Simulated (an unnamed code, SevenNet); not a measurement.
## How the volume per atom of rutile GeO2 moves with the method

No measured value is used here.

```json
[
 {"level (code)": "SevenNet-l3i5", "value (Å³/atom)": "9.73"},
 {"level (code)": "LDA (unnamed code)", "value (Å³/atom)": "9.16"},
 {"level (code)": "PBE (unnamed code)", "value (Å³/atom)": "___"},
 {"level (code)": "rVV10 (unnamed code)", "value (Å³/atom)": "9.88"},
 {"level (code)": "r²SCAN+rVV10 (unnamed code)", "value (Å³/atom)": "___"},
 {"level (code)": "HSE06 (unnamed code)", "value (Å³/atom)": "9.27"}
]
```

What belongs in the gaps?


- PBE (unnamed code), value (Å³/atom): 9.75
- r²SCAN+rVV10 (unnamed code), value (Å³/atom): 9.25

Cutoffs and k meshes differ between the levels. The unnamed code's density-functional and Hartree–Fock values are scalar-relativistic unless marked +SOC, with PAW data made under PBE.

Machine-learned potentials (SevenNet-l3i5) are trained on DFT data: a solid inside that data is no test of them.
